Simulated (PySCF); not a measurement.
**H2CO (formaldehyde): levels of theory compared**

We compute a comparison of 6 runs (B2PLYP/STO-3G, UPBE0/STO-3G, MP2/STO-3G, CISD/STO-3G, CCSD(T)/STO-3G, FCI/STO-3G) of H2CO (formaldehyde). 

The calculation is run with PySCF 2.14.0.

13 further runs of the same task are left out: 2 that didn't finish, 11 set aside as unsound or not needed.

**1. Starting point**

H2CO: 4 atoms, total charge 0, spin state singlet. SMILES: `C=O`. The C1–H3 distance was set to 3.104 Å, away from the relaxed value. At this shape a bond of the SMILES string is far longer than usual.

Bond lengths: C1–O2 1.195 Å, C1–H4 1.109 Å. Angles: O2–C1–H4 122.0°.

**2. The energy at B2PLYP/STO-3G (run 1)**

Contents of input.py:

```python
from pyscf import gto, dft, mp

mol = gto.M(
    atom=[
    ('C', (0.972793, -1.013613, 1.413650)),
    ('O', (1.667593, -0.467013, 2.218250)),
    ('H', (-0.544800, 0.559700, -0.790500)),
    ('H', (0.831293, -2.113313, 1.409450)),
],
    verbose=3,
    max_memory=1860,
    basis='sto-3g',
)

myscf = dft.RKS(mol, xc='0.53*HF + 0.47*B88, 0.73*LYP')
myscf.conv_tol = 1e-10
myscf.grids.level = 5
myscf.kernel()
if not myscf.converged:
    myscf = myscf.newton().run(myscf.mo_coeff, myscf.mo_occ)

pt = mp.MP2(myscf, frozen=2).run()
e_final = myscf.e_tot + 0.27 * pt.e_corr
print('PT2 part  %.8f' % (0.27 * pt.e_corr))
print('E(%s) = %.9f' % ('B2PLYP', e_final))
```

Started as:

```console
OMP_NUM_THREADS=1 python input.py
```

What it wrote:

```text
converged SCF energy = -112.451380156572
E(RMP2) = -112.900821110698  E_corr = -0.449440954126079
E(SCS-RMP2) = -112.948639748408  E_corr = -0.497259591836807
PT2 part  -0.12134906
E(B2PLYP) = -112.572729214
```

Run time: 2.4 s. Hardware: 1 thread of Intel Xeon Platinum 8488C (Sapphire Rapids), shared host; peak memory 0.17 GiB.

**3. The energy at UPBE0/STO-3G (run 2)**

Contents of run.py:

```python
from pyscf import gto, dft

mol = gto.Mole()
mol.atom = [
    ('C', (0.972793, -1.013613, 1.413650)),
    ('O', (1.667593, -0.467013, 2.218250)),
    ('H', (-0.544800, 0.559700, -0.790500)),
    ('H', (0.831293, -2.113313, 1.409450)),
]
mol.basis = 'sto-3g'
mol.verbose = 3
mol.charge = 0
mol.spin = 0
mol.max_memory = 1860
mol.build()

mf = dft.UKS(mol)
mf.xc = 'pbe0'
mf.grids.level = 5
mf.conv_tol = 1e-10
mf.kernel()
if not mf.converged:
    mf = mf.newton().run(mf.mo_coeff, mf.mo_occ)
for _ in range(3):
    mo, _, stable, _ = mf.stability(return_status=True)
    if stable:
        break
    mf.kernel(mf.make_rdm1(mo, mf.mo_occ))

etot = mf.e_tot
print('E(%s) = %.9f' % ('PBE0', etot))
```

Started as:

```console
OMP_NUM_THREADS=1 python run.py
```

What it wrote:

```text
converged SCF energy = -112.579537575857  <S^2> = 5.2198246e-12  2S+1 = 1
<class 'pyscf.dft.uks.UKS'> wavefunction has an internal instability
converged SCF energy = -112.666461031787  <S^2> = 0.9942089  2S+1 = 2.2308822
<class 'pyscf.dft.uks.UKS'> wavefunction is stable in the internal stability analysis
E(PBE0) = -112.666461032
```

Wall time 13 s (1 thread of Intel Xeon Platinum 8488C (Sapphire Rapids), shared host); peak memory 0.34 GiB.

Runs 3 to 5 aren't shown in full; the table further down has their settings and results.

**4. A single-point energy at FCI/STO-3G (run 6)**

Contents of input.py:

```python
from pyscf import gto, scf, mcscf

molecule = gto.M(
    atom='C 0.972793 -1.013613 1.413650; O 1.667593 -0.467013 2.218250; H -0.544800 0.559700 -0.790500; H 0.831293 -2.113313 1.409450',
    max_memory=1860,
    basis='sto-3g',
    verbose=3,
)

mf = scf.RHF(molecule)
mf.conv_tol = 1e-10
mf.kernel()
if not mf.converged:
    mf = mf.newton().run(mf.mo_coeff, mf.mo_occ)

cas = mcscf.CASCI(mf, mf.mo_coeff.shape[-1] - 2, (molecule.nelec[0] - 2, molecule.nelec[1] - 2))  # full CI above the frozen core
cas.fix_spin_(ss=0.0)
cas.kernel()
e_tot = cas.e_tot
print(f'total energy: {e_tot:.8f} hartree')
```

Started as:

```console
OMP_NUM_THREADS=1 python input.py
```

What it wrote:

```text
converged SCF energy = -111.979713433076
CASCI E = -112.339044963088  E(CI) = -37.6530065345962  S^2 = 0.0000000
total energy: -112.33904496 hartree
```

It took 1 s on 1 thread of Intel Xeon Platinum 8488C (Sapphire Rapids), shared host; peak memory 0.13 GiB.

**5. All runs side by side**

```
run           level  frozen core orbitals  follow instability  energy (Eh)  dipole moment (D) of the reference  HOMO energy (eV)  LUMO energy (eV)  wall time
  1   B2PLYP/STO-3G                     2                   –  -112.572729                                1.99             -3.24             -0.12      2.4 s
  2    UPBE0/STO-3G                     –                 yes  -112.666461                                1.05             -3.51              1.51       13 s
  3      MP2/STO-3G                     2                   –  -112.270257                                2.01             -3.95              1.44     0.62 s
  4     CISD/STO-3G                     2                   –  -112.270044                                2.01             -3.95              1.44     0.56 s
  5  CCSD(T)/STO-3G                     2                   –  -112.352251                                2.01             -3.95              1.44     0.62 s
  6      FCI/STO-3G                     2                   –  -112.339045                                2.01             -3.95              1.44        1 s
```

**6. Summary of results**

| quantity | value |
| --- | --- |
| run 6: total energy | -112.33904 Eh |
| run 6: dipole moment (Hartree–Fock density) | 2.01 D |
| run 6: HOMO energy (Hartree–Fock orbitals) | -3.95 eV |
| run 6: LUMO energy (Hartree–Fock orbitals) | 1.44 eV |
| run 6: HOMO–LUMO gap (Hartree–Fock orbitals) | 5.40 eV |
| run 6: correlation energy (2 core orbitals frozen) | -359.3 mEh |

Against full CI in this basis: MP2 +68.8 mEh; CISD +69.0 mEh; CCSD(T) -13.2 mEh. Totals of different functionals can't be ranked against each other. In runs 1, 2, 3, 4, 5, 6 the basis is minimal, so the values are rough. In runs 1, 3, 4, 5 a closed-shell determinant meets a far-stretched bond, which it describes badly. Spin contamination of the reference: run 2 ⟨S²⟩ = 0.99. Where it is this large, the reference is a mixture of spin states, and values that rest on it are in doubt. All runs together took 18 s, the longest 13 s.
